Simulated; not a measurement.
System: rock-salt HfN. Method: LDA (PAW).

Settings: plane-wave cutoff 520 eV, 24×24×24 k mesh, Fermi–Dirac smearing of a width set by the program, scalar-relativistic PAW data made under PBE.

Computed at the level's own relaxed cell.

Hill averages of the elastic tensor: K = 301.7 GPa, G = 175.4 GPa. Volume 11.147 Å³/atom, mean atomic mass 96.248 u.

Problem. Work out the density, the sound velocities of a polycrystal and the elastic Debye temperature, and Pugh's ratio at this level.

Solution. ρ = 1.66054 × 96.248/11.147 = 14.338 g/cm³. v_l = √[(K + 4G/3)/ρ] = 6.112 km/s and v_t = √(G/ρ) = 3.498 km/s. The mean follows from 3/v_m³ = 1/v_l³ + 2/v_t³: v_m = 3.886 km/s. Θ_D = (ħ/k_B) v_m (6π²/V)^(1/3) = 76.38 K Å s/km × 3.886 × 1.7449 Å⁻¹ = 518 K, counting all atoms of the cell. K/G = 1.72, to be set beside Pugh's rough bound of 1.75 between brittle and ductile metals.
